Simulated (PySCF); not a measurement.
Energy landscape of H2Br, doublet: collinear Br-H-H surface. Scanned: Br-H distance and H-H distance.

Method: unrestricted B3LYP/3-21G in PySCF.

Energy in kcal/mol above the lowest grid point; x is the Br-H distance (Å), y the H-H distance (Å).

```
|%+==+*%@@@@@@|
|%+==+*%@@@@@@|
|%+===+#%@@@@@|
|%+=-==+*#%%%%|
|@*=---==+++**|
|@*=----===+++|
|@*=-:::::::::|
|@*=::........|
|@#+:.... ....|
|@%+-..       |
|@@*-:.       |
|@@%+-:.      |
|@@@*=-:......|
```
Scale: ten equal steps from 0.0 (start of ' ') to 62.8 (end of '@'), in the order ' .:-=+*#%@'; the grid is unevenly spaced. Columns, left to right: x = 1.20, 1.30, 1.38, 1.52, 1.64, 1.76, 1.94, 2.12, 2.27, 2.60, 2.95, 3.31, 4.09. Rows, bottom to top: y = 0.63, 0.67, 0.74, 0.80, 0.89, 0.93, 1.01, 1.14, 1.19, 1.34, 1.60, 1.86, 2.15.

Values above 63 kcal/mol are shown as the top step.

Task: Where are the minima of this surface on the grid?

Result: Points that lie below all their neighbours on the grid: x = 3.31, y = 0.74 (0.0 kcal/mol). This point lies in the Br + H2 valley, which is almost flat along x: at y = 0.74 the energies at x = 2.95, 3.31 and 4.09 are -2562.9258, -2562.9259 and -2562.9254 hartree. The dip is far smaller than one step of the map, and too shallow for this small basis, with no counterpoise or dispersion correction, to place reliably.
